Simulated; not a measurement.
Pulling on the P1–P2 bond in P2 (multiplicity 1 held). Energies count from the point at 1.889 Å.


Restricted levels (R-, RO-) in cc, def2 and unpolarised 6-31G sets keep to the state of the molecule at rest. Active spaces are followed from rest. Full CI gives the lowest state of the spin. Of the coupled-cluster curves, these end over 12 kcal/mol above U-CCSD(T), on another limit or by the restricted method's failure: R-CCSDT(Q)/6-31G. Levels need not reach the same state.

Correlated levels freeze the cores.

Run with an electronic-structure code (Gaussian basis) for Hartree–Fock, density functionals and correlated methods. Values without a source in brackets are computed.

Energies in eV.

```json
[
 {"R (Å)": "1.512", "R-CCSD/6-31G": "7.34", "R-CCSDT(Q)/6-31G": "7.43", "SC-NEVPT2 on CASSCF(10,8)/6-31G": "7.43", "FCI/6-31G": "7.43"},
 {"R (Å)": "1.701", "R-CCSD/6-31G": "1.88", "R-CCSDT(Q)/6-31G": "1.94", "SC-NEVPT2 on CASSCF(10,8)/6-31G": "1.94", "FCI/6-31G": "1.94"},
 {"R (Å)": "1.889", "R-CCSD/6-31G": "0.00", "R-CCSDT(Q)/6-31G": "0.00", "SC-NEVPT2 on CASSCF(10,8)/6-31G": "0.00", "FCI/6-31G": "0.00"},
 {"R (Å)": "2.078", "R-CCSD/6-31G": "-0.21", "R-CCSDT(Q)/6-31G": "-0.28", "SC-NEVPT2 on CASSCF(10,8)/6-31G": "-0.27", "FCI/6-31G": "-0.28"},
 {"R (Å)": "2.267", "R-CCSD/6-31G": "0.28", "R-CCSDT(Q)/6-31G": "0.10", "SC-NEVPT2 on CASSCF(10,8)/6-31G": "0.13", "FCI/6-31G": "0.13"},
 {"R (Å)": "2.551", "R-CCSD/6-31G": "1.23", "R-CCSDT(Q)/6-31G": "0.91", "SC-NEVPT2 on CASSCF(10,8)/6-31G": "1.02", "FCI/6-31G": "0.99"},
 {"R (Å)": "2.834", "R-CCSD/6-31G": "1.58", "R-CCSDT(Q)/6-31G": "1.65", "SC-NEVPT2 on CASSCF(10,8)/6-31G": "1.70", "FCI/6-31G": "1.66"},
 {"R (Å)": "3.307", "R-CCSD/6-31G": "0.48", "R-CCSDT(Q)/6-31G": "5.36", "SC-NEVPT2 on CASSCF(10,8)/6-31G": "2.23", "FCI/6-31G": "2.19"},
 {"R (Å)": "3.779", "R-CCSD/6-31G": "-0.17", "R-CCSDT(Q)/6-31G": "9.97", "SC-NEVPT2 on CASSCF(10,8)/6-31G": "2.40", "FCI/6-31G": "2.37"},
 {"R (Å)": "4.346", "R-CCSD/6-31G": "-0.43", "R-CCSDT(Q)/6-31G": "14.13", "SC-NEVPT2 on CASSCF(10,8)/6-31G": "2.46", "FCI/6-31G": "2.44"},
 {"R (Å)": "5.102", "R-CCSD/6-31G": "-0.52", "R-CCSDT(Q)/6-31G": "18.23", "SC-NEVPT2 on CASSCF(10,8)/6-31G": "2.48", "FCI/6-31G": "2.45"},
 {"R (Å)": "6.046", "R-CCSD/6-31G": "-0.56", "R-CCSDT(Q)/6-31G": "22.59", "SC-NEVPT2 on CASSCF(10,8)/6-31G": "2.49", "FCI/6-31G": "2.46"},
 {"R (Å)": "7.558", "R-CCSD/6-31G": "-0.59", "R-CCSDT(Q)/6-31G": "29.19", "SC-NEVPT2 on CASSCF(10,8)/6-31G": "2.49", "FCI/6-31G": "2.46"}
]
```

Doubts at one or more of the structures used: a restricted determinant that unrestricted orbitals would lower (R-CCSD/6-31G, R-CCSDT(Q)/6-31G); other coupled-cluster roots lie near (R-CCSD/6-31G, R-CCSDT(Q)/6-31G); T1 above 0.05 (R-CCSD/6-31G, R-CCSDT(Q)/6-31G).

The program is a quantum-chemistry and plane-wave code.
